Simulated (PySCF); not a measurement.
Estimate the missing entries of this data sheet.

Species: C2HClN2S.
SMILES: `Clc1ncns1`

| property | level | value |
| --- | --- | --- |
| point group of the GFN2-xTB geometry | GFN2-xTB | ? |
| rotational constants A, B, C of the GFN2-xTB geometry | GFN2-xTB | ? |
| dipole moment | wB97X-D/def2-SVPD | ? |
| HOMO energy | wB97X-D/def2-SVPD | ? |
| LUMO energy | wB97X-D/def2-SVPD | ? |
| lowest singlet excitation | TDDFT wB97X-D/def2-SVPD | ? |
| strongest line among the 8 lowest singlet transitions | TDDFT wB97X-D/def2-SVPD | S2 at 5.58 eV (222 nm, f = 0.118) |
| lowest triplet excitation (Tamm–Dancoff) | TDA wB97X-D/def2-SVPD | 3.88 eV |
| static isotropic polarisability | wB97X-D/def2-SVPD | ? |
| electronic spatial extent ⟨r²⟩ about the centre of nuclear charge | wB97X-D/def2-SVPD | 730 bohr² |

Electronic properties: PySCF, gas phase, density fitting.

The rotational constants A, B, C of the GFN2-xTB geometry?

5.837, 1.960, 1.467 GHz.

What is the LUMO energy?

-0.09 eV.

Give the static isotropic polarisability.

65.2 au.

What is the lowest singlet excitation?

5.32 eV (233 nm, f = 0.002).

Give the HOMO energy.

-9.88 eV.

The point group of the GFN2-xTB geometry?

Cs.

What is the dipole moment?

0.62 D.

No computed singlet falls in the visible range (750 to 380 nm, 1.65 to 3.26 eV); S1 lies 2.06 eV above its blue end. The dipole equals about 2.1 × 10⁻³⁰ C·m (1 D = 3.33564 × 10⁻³⁰ C·m). In wavenumbers S1 is 42900 cm⁻¹ (1 eV = 8065.54 cm⁻¹).

The TDDFT wB97X-D/def2-SVPD run behind this (7 atoms in its input) took 25 s of wall time on one thread of Arm Neoverse N1, with a peak memory of 0.6 GiB. The host was shared with other jobs, which can slow a run.
